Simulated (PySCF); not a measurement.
`CC[C@H](N)CN`, C4H12N2

Cartesian coordinates in Å; atom numbers follow the order of the lines, from 1:
```xyz
18

C    -2.2747    0.1770    0.1911
C    -0.9884   -0.4486   -0.3206
C     0.2458   -0.1328    0.5327
N     0.4963    1.2886    0.7354
C     1.5062   -0.7613   -0.0630
N     1.9027   -0.0557   -1.2695
H    -2.2072    1.2763    0.2127
H    -2.5087   -0.1600    1.2149
H    -3.1328   -0.0831   -0.4468
H    -0.7758   -0.1132   -1.3505
H    -1.1073   -1.5449   -0.3746
H     0.1003   -0.5805    1.5330
H     0.4142    1.7708   -0.1601
H    -0.2096    1.6979    1.3419
H     2.2897   -0.7733    0.7214
H     1.2924   -1.8116   -0.3213
H     2.3572    0.8174   -1.0074
H     2.5944   -0.5902   -1.7885
```

Level of theory: PySCF 2.14.0, quadratic response CAM-B3LYP/def2-TZVPD first hyperpolarisability, Taylor convention, gas phase. Geometry: PBE0-D3(BJ)/def2-SVP.

Question: Give the tensor of the static β(0;0,0) in the axes of these coordinates.

Answer: In au, Taylor convention; rows are the first index (the induced dipole):
|  | xx | yy | zz | xy | xz | yz |
| --- | --- | --- | --- | --- | --- | --- |
| x | +0.5 | +5.9 | +1.8 | -6.3 | -7.3 | -1.3 |
| y | -6.3 | +22.4 | +14.1 | +5.9 | -1.3 | +1.0 |
| z | -7.3 | +1.0 | -47.3 | -1.3 | +1.8 | +14.1 |

Norm of βᵢ = ⅓ Σⱼ (βᵢⱼⱼ + βⱼᵢⱼ + βⱼⱼᵢ): 62.0 au, hyper-Rayleigh value 25.5 au.

The PySCF run behind this (18 atoms in its input) took 78 s on one thread of Arm Neoverse V1, with a peak memory of 1.3 GiB. The host was shared with other jobs.
